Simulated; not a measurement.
Program: an electronic-structure code.

Input:

```yaml
crystal:
  periodic: [false, false, false]
  atoms:
    - { symbol: Al, position_ang: [0.473033, -0.005292, 0.05289] }
    - { symbol: O, position_ang: [0.727314, -0.156726, 1.731347] }
    - { symbol: H, position_ang: [0.03996, -0.23821, 2.39413] }
    - { symbol: H, position_ang: [1.785484, 0.12935, -0.817259] }
    - { symbol: H, position_ang: [-0.999693, -0.010522, -0.543707] }
basis:
  gaussian: { orbitals: def2-SVP }
hamiltonian:
  xc: pbe0
neb:
  order_check: false
  images: 0
  f_tol: 0.05
  max_iterations: 8
  spring: 0.1
  final_atoms:
    - { symbol: Al, position_ang: [-0.02334603, 0.06471277, -0.94442111] }
    - { symbol: O, position_ang: [0.9699663, -0.06688298, 0.91445169] }
    - { symbol: H, position_ang: [0.53221583, -0.16165556, 1.770015] }
    - { symbol: H, position_ang: [1.9249042, -0.03886192, 1.04702126] }
    - { symbol: H, position_ang: [-1.3776423, -0.0787123, 0.03033416] }
  initial_path:
    images:
      - { positions_ang: [[0.473033, -0.005292, 0.05289], [0.727314, -0.156726, 1.731347], [0.03996, -0.23821, 2.39413], [1.785484, 0.12935, -0.817259], [-0.999693, -0.010522, -0.543707]] }
      - { positions_ang: [[0.31572732, -0.00366323, 0.03497958], [0.90816853, -0.10479742, 1.66064055], [0.14580914, -0.24934837, 2.21523473], [1.77252614, 0.08135409, -0.4702094], [-1.11613312, -0.00494507, -0.62324446]] }
      - { positions_ang: [[0.15842164, -0.00203447, 0.01706916], [1.08902306, -0.05286883, 1.5899341], [0.25165827, -0.26048673, 2.03633945], [1.75956828, 0.03335818, -0.1231598], [-1.23257325, 0.00063185, -0.70278191]] }
      - { positions_ang: [[0.00111596, -0.0004057, -0.00084126], [1.26987759, -0.00094025, 1.51922765], [0.35750741, -0.2716251, 1.85744418], [1.74661041, -0.01463773, 0.2238898], [-1.34901337, 0.00620878, -0.78231937]] }
      - { positions_ang: [[-0.00703804, 0.02130045, -0.31536788], [1.16990716, -0.02292116, 1.31763567], [0.41574355, -0.23496858, 1.82830112], [1.80604168, -0.02271246, 0.49826695], [-1.35855635, -0.02209825, -0.51143486]] }
      - { positions_ang: [[-0.01519203, 0.04300661, -0.62989449], [1.06993673, -0.04490207, 1.11604368], [0.47397969, -0.19831207, 1.79915806], [1.86547294, -0.03078719, 0.7726441], [-1.36809932, -0.05040528, -0.24055035]] }
      - { positions_ang: [[-0.02334603, 0.06471277, -0.94442111], [0.9699663, -0.06688298, 0.91445169], [0.53221583, -0.16165556, 1.770015], [1.9249042, -0.03886192, 1.04702126], [-1.3776423, -0.0787123, 0.03033416]] }
```

Run as:

```bash
$ dft run input.yaml --threads 1 --pin off --max-ram 2048MiB --backend cpu --events-out ev --progress --plain --runs-dir out
```

Problem. What does the program answer?

Solution. The input was rejected before any iteration.

```
Error: 2 input errors — fix all and re-run
  1. invalid value for `neb.images`: must be ≥ 1; got 0
  2. invalid value for `neb.initial_path`: its number of entries is 7 where neb.images is 0 — a listed band holds both endpoints and every movable image in path order, neb.images + 2 = 2 entries, and is never re-spaced: set neb.images to 5, or list 2 entries
```

The PBE0/def2-SVP path search behind this (5 atoms in its input) lasted 0.03 s of wall time on one thread of Arm Neoverse V1. The host was shared, so the time is rough. The program was a development build.
